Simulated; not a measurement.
Program: an electronic-structure code.

The input (input.yaml):

```yaml
crystal:
  periodic: [false, false, false]
  atoms:
    - { symbol: C, position_ang: [-0.502988, 1.068656, -0.173508] }
    - { symbol: S, position_ang: [0.488772, 0.193268, 1.076508] }
    - { symbol: C, position_ang: [0.682395, -1.362165, 0.247143] }
    - { symbol: O, position_ang: [0.23589, -1.638235, -0.835195] }
    - { symbol: H, position_ang: [0.052967, 1.13752, -1.117869] }
    - { symbol: H, position_ang: [-0.699212, 2.073171, 0.22352] }
    - { symbol: H, position_ang: [-1.4492, 0.538749, -0.345341] }
    - { symbol: H, position_ang: [1.283675, -2.068165, 0.869041] }
basis:
  gaussian: { orbitals: def2-SVP }
hamiltonian:
  xc: b3lyp
  dispersion: d4
neb:
  order_check: false
  images: 4
  f_tol: 0.05
  max_iterations: 8
  climbing: false
  final_atoms:
    - { symbol: H, position_ang: [1.17347074, -2.13266084, 0.87012588] }
    - { symbol: H, position_ang: [-1.40089815, 1.6741709, 0.2477571] }
    - { symbol: H, position_ang: [0.27332347, 1.49477835, -0.39048227] }
    - { symbol: H, position_ang: [-1.06028927, 0.52885176, -1.09804187] }
    - { symbol: O, position_ang: [1.31210345, -1.01544784, -0.83852966] }
    - { symbol: C, position_ang: [0.8559653, -1.26219892, 0.24675167] }
    - { symbol: S, position_ang: [-0.3930327, -0.31795737, 1.08009106] }
    - { symbol: C, position_ang: [-0.66834385, 0.97326296, -0.17337291] }
  initial_path: idpp
```

Run as:

```bash
$ dft run input.yaml --threads 1 --pin off --max-ram 2048MiB --backend cpu --events-out ev --progress --plain --runs-dir out
```

**Question.** What happens when this is run?

**Answer.** The input was rejected before any iteration.

```
Error: 8 input errors — fix all and re-run
  1. invalid value for `neb.final_atoms`: atom 0 is H but atom 0 of crystal.atoms is C — the final endpoint must list the same atoms in the same order
  2. invalid value for `neb.final_atoms`: atom 1 is H but atom 1 of crystal.atoms is S — the final endpoint must list the same atoms in the same order
  3. invalid value for `neb.final_atoms`: atom 2 is H but atom 2 of crystal.atoms is C — the final endpoint must list the same atoms in the same order
  4. invalid value for `neb.final_atoms`: atom 3 is H but atom 3 of crystal.atoms is O — the final endpoint must list the same atoms in the same order
  5. invalid value for `neb.final_atoms`: atom 4 is O but atom 4 of crystal.atoms is H — the final endpoint must list the same atoms in the same order
  6. invalid value for `neb.final_atoms`: atom 5 is C but atom 5 of crystal.atoms is H — the final endpoint must list the same atoms in the same order
  7. invalid value for `neb.final_atoms`: atom 6 is S but atom 6 of crystal.atoms is H — the final endpoint must list the same atoms in the same order
  8. invalid value for `neb.final_atoms`: atom 7 is C but atom 7 of crystal.atoms is H — the final endpoint must list the same atoms in the same order
```

Timing: the B3LYP-D4/def2-SVP path search behind this (8 atoms in its input) lasted 0.02 s of wall time on one thread of Arm Neoverse V2. The host was shared with other jobs. The program was a development build.
